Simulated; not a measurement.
## What a trial cell of In₃Os relaxes into

All numbers below come from DFT PBE, scalar-relativistic, plane waves, PAW. Cutoff 420 eV, Γ-centred k mesh, Gaussian smearing, no spin polarisation in the final step.

The start puts In₃Os on the Cu3Au (L1_2) structure type (Pm-3m, No. 221), with Os in place of Au, In in place of Cu, at a guessed volume.

```xyz
4
Lattice="4.3799 0.0000 0.0000 0.0000 4.3799 0.0000 0.0000 0.0000 4.3799" Properties=species:S:1:pos:R:3 pbc="T T T"
In    0.0000    2.1900    2.1900
In    2.1900    0.0000    2.1900
In    2.1900    2.1900    0.0000
Os    0.0000    0.0000    0.0000
```

Steps on the 4×4×4 mesh (4 atoms). 5 of 5 steps are shown, and the free energy counts from the last. Trial steps that were taken back and renewals of the plane-wave basis can be among the rows.

```csv
step,ΔF (meV/atom),V (Å³/atom),P (GPa)
1,15.2,21.01,-4.49
2,21.6,18.86,6.85
3,-0.1,20.10,-0.63
4,-0.4,19.96,0.08
5,0.0,19.96,0.08
```

A final relaxation ran on a 12×12×12 mesh. The relaxed crystal, Pm-3m (No. 221):

Space group Pm-3m (No. 221). a = 4.308 Å, b = 4.308 Å, c = 4.308 Å, α = 90.00°, β = 90.00°, γ = 90.00°
```
atom site symmetry x y z
  In    3c    4/mm.m  0.0000  0.5000  0.5000
  Os    1a m-3m  0.0000  0.0000  0.0000
```

```
Volume per atom          : 19.99 Å³
Density                  : 11.10 g/cm³
Energy over the elements : 0.58 eV/atom
Gap on the 12×12×12 mesh : 0 eV (a metal)
```

The zero of energy is the elements' standard structures at the same level; no fitted shifts are applied.

The final run used a 12×12×12 mesh on its 4-atom cell and 0.10 eV smearing. The k mesh leaves about 4 meV/atom of noise in metals. Spin–orbit coupling is left out.

Symmetry constrained the relaxation, so the result can be a saddle point.

Cost: 3 runs of about 1.5 core-minutes in all, on Intel Xeon Platinum 8259CL (Skylake/Cascade Lake) (shared hosts).